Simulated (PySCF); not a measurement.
# SiH2S (SMILES [SiH]S) at CAM-B3LYP/cc-pVTZ

Aim: the vertical singlet–triplet gap of SiH2S at CAM-B3LYP/cc-pVTZ, from 2 runs. 

Program for the calculation: PySCF 2.14.0.

2 further runs of the same task are left out: 2 set aside as unsound or not needed.

## 1. The system as given

SiH2S: 4 atoms, total charge 0, spin state singlet. As SMILES, `[SiH]S`. The coordinates come from a PBE0-D4/def2-TZVP relaxation.

Bond lengths: Si1–S2 2.115 Å, Si1–H3 1.525 Å, S2–H4 1.346 Å. Angles: Si1–S2–H4 97.5°, S2–Si1–H3 89.3°.

## 2. The energy at CAM-B3LYP/cc-pVTZ

The input, input.xyz:

```xyz
4

Si    -0.262800    -1.074400     0.161100
S      0.190500     0.958800    -0.206600
H      1.017500    -1.190800     0.981400
H     -0.889700     1.246000    -0.956200
```

The input, run.py:

```python
from pyscf import gto, dft

system = gto.M(
    atom='input.xyz',
    max_memory=1860,
    basis='cc-pvtz',
    verbose=3,
)

mf = dft.RKS(system, xc='cam-b3lyp')
mf.conv_tol = 1e-10
mf.grids.level = 4
mf.kernel()
if not mf.converged:
    mf = mf.newton().run(mf.mo_coeff, mf.mo_occ)

etot = mf.e_tot
print('E(%s) = %.9f' % ('CAM-B3LYP', etot))
```

Run with:

```console
OMP_NUM_THREADS=1 python run.py
```

What it wrote:

```text
converged SCF energy = -688.907105548865
E(CAM-B3LYP) = -688.907105549
```

Wall time 13 s (1 thread of Arm Neoverse V2, shared host); peak memory 0.45 GiB.

## 3. The triplet

The input, start.xyz:

```xyz
4
H2SSi
Si    -0.262800    -1.074400     0.161100
S      0.190500     0.958800    -0.206600
H      1.017500    -1.190800     0.981400
H     -0.889700     1.246000    -0.956200
```

The input, calc.py:

```python
from pyscf import gto, dft

mol = gto.M(
    atom='start.xyz',
    basis='cc-pvtz',
    spin=2,
    verbose=3,
    max_memory=1860,
)

mf = dft.UKS(mol, xc='cam-b3lyp')
mf.grids.level = 4
mf.conv_tol = 1e-10
mf.kernel()
if not mf.converged:
    mf = mf.newton().run(mf.mo_coeff, mf.mo_occ)

e_final = mf.e_tot
print('E(%s) = %.9f' % ('CAM-B3LYP', e_final))
```

Run with:

```console
OMP_NUM_THREADS=1 python calc.py
```

What it wrote:

```text
WARN: HOMO -0.0975253193534842 >= LUMO -0.239546450586799

converged SCF energy = -688.83193168511  <S^2> = 2.0053657  2S+1 = 3.003575
E(CAM-B3LYP) = -688.831931685
```

Run time: 23 s. Hardware: 1 thread of Arm Neoverse V2, shared host; peak memory 0.46 GiB.

## 4. What came out

Level: CAM-B3LYP/cc-pVTZ.

| quantity | value |
| --- | --- |
| singlet: total energy | -688.90711 Eh |
| singlet: dipole moment | 0.69 D |
| singlet: HOMO energy | -8.14 eV |
| singlet: LUMO energy | -1.39 eV |
| singlet: HOMO–LUMO gap | 6.75 eV |
| triplet: total energy | -688.83193 Eh |
| triplet: dipole moment | 1.28 D |
| triplet: HOMO energy (highest over α and β) | -6.12 eV |
| triplet: LUMO energy (lowest over α and β) | -3.49 eV |
| triplet: ⟨S²⟩ | 2.005 |
| vertical energy of the triplet above the singlet | 2.046 eV |

At this shape the triplet lies 2.05 eV (197 kJ/mol) above the singlet. Mulliken charges (triplet) run from -0.16 on S2 to +0.10 on H4; they depend strongly on the basis.
